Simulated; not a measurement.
# Redistribution: C2H7N + C2H7NO → C2H6O + C2H8N2

Species: C2H7N (ethanamine) `CCN`, singlet; C2H7NO `NCCO`, singlet; C2H6O (ethanol) `CCO`, singlet; C2H8N2 (ethylenediamine) `NCCN`, singlet. The partners trade NH2 for OH; both sit on C, so the bond types are kept.

Shapes, held fixed at every level: PBE0-D4/def2-TZVP. Flexible molecules stand in one conformer, not always the lowest. Programs: an electronic-structure code. The zero-point and thermal change to 298 K, harmonic and unscaled (PBE0-D4/def2-TZVP), is -0.2 kJ/mol.

```tsv
level	kind	ΔH(298 K) (kJ/mol)	less CCSD(T)/CBS estimate
HF/def2-SVP	Hartree–Fock	+6.2	+3.3
HF/def2-TZVPP	Hartree–Fock	+4.3	+1.4
r2SCAN-D4/def2-TZVPP	meta-GGA	+2.3	-0.6
BHLYP-D4/def2-TZVPP	global hybrid	+3.1	+0.2
PBE0-D4/def2-TZVPP	global hybrid	+2.3	-0.6
B2PLYP/def2-TZVPP	double hybrid	+3.0	+0.1
CCSD(T)/def2-SVP	coupled cluster or CI	+5.3	+2.4
CCSD(T)/CBS estimate	coupled cluster or CI	+2.9	0.0
```

The highest level, CCSD(T)/CBS estimate, gives ΔH(298 K) = +2.9 kJ/mol; the levels span +2.3 to +6.2. That is about zero within the method's error. The column of differences is taken from that level and isn't an error. No measured value is set beside it here. The CBS estimate extrapolates MP2 from def2-TZVPP and def2-QZVPP and adds CCSD(T) − MP2 in the triple-zeta set, cores frozen.

Run times: 28 of the runs behind this (inputs of 9 to 12 atoms) took 1.1 s to 4.9 min of wall time each (median 3.6 s), on 2 to 4 threads of Arm Neoverse V1 (where recorded), plus one NVIDIA H100 GPU for one of the runs. Some hosts and some GPUs were shared, and the program was a development build.
